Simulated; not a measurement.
Input file:

```yaml
crystal:
  periodic: [false, false, false]
  atoms:
    - {symbol: C, position_ang: [0.000000, 0.000000, 1.682800]}
    - {symbol: Si, position_ang: [0.000000, 0.000000, -0.047400]}
    - {symbol: F, position_ang: [0.000000, 0.000000, -1.635400]}
basis:
  gaussian: {orbitals: cc-pVDZ}
magnetization: {spin_polarized: false, initial_magnetization: 1}
hamiltonian: {pseudopotentials: {relativity: none}}
correlation: {method: ccsdtqp, electrons: valence}
scf: {lower_state_search: off}
output: {forces: true}
```

```sh
$ dft run in.yaml --threads 1 --pin off --events-out ev --progress --plain --max-ram 2393MiB
```

(1) What does the program do with this input?

Answers

(1) Refused. The input was made wrong on purpose (a method name that the input doesn't accept), so the run isn't a sound calculation of what was asked.
```
Error: YAML parse error: error: line 11 column 23: unknown variant `ccsdtqp`, expected one of mp2, rpa, ccsd, ccsd_t, bccd, bccd_t, ccsdt, ccsdt_q, ccsdt_q_b, ccsdtq, fci, sc_nevpt2, fic_nevpt4_sd, fic_mrcisd_q, fic_mrcisd_q_relaxed
  --> <input>:11:23
   |
 9 | magnetization: {spin_polarized: false, initial_magnetization: 1}
10 | hamiltonian: {pseudopotentials: {relativity: none}}
11 | correlation: {method: ccsdtqp, electrons: valence}
   |                       ^ unknown variant `ccsdtqp`, expected one of mp2, rpa, ccsd, ccsd_t, bccd, bccd_t, ccsdt, ccsdt_q, ccsdt_q_b, ccsdtq, fci, sc_nevpt2, fic_nevpt4_sd, fic_mrcisd_q, fic_mrcisd_q_relaxed
12 | scf: {lower_state_search: off}
13 | output: {forces: true}
   |
```

The CCSD(T)/cc-pVDZ run behind this (3 atoms in its input) lasted 0.03 s of wall time on one thread of Arm Neoverse V2. The host was shared, so the time is rough. The program was a development build.
